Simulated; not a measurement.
We consider antifluorite Na2Se, described by G0W0@HSE06 (plane waves, hard PAW, contour deformation).

The same calculation (at the measured cell, 26.472 Å³/atom) with different numerical settings; throughout: k mesh 2×2×2:

| run | response cutoff (eV) | empty bands | quasiparticle gap on the mesh (eV) | quasiparticle gap at Γ (eV) | rough time |
|---|---|---|---|---|---|
| 1 | 100 | 331 | 3.801 | 3.801 | 100 core-s |
| 2 | 150 | 609 | 3.878 | 3.878 | 6 core-min |
| 3 | 200 | 937 | 3.910 | 3.910 | 10 core-min |
| 4 | 250 | 1310 | 3.930 | 3.930 | 30 core-min |
| 5 | 300 | 1721 | 3.940 | 3.940 | 60 core-min |

In the column quasiparticle gap on the mesh (eV) the first row differs from the last by -0.139 and the next to last by -0.010.

The last row is no converged limit: other settings stay fixed.

Spin–orbit coupling is not included.

Note: GW on a hybrid start was not checked against another program.
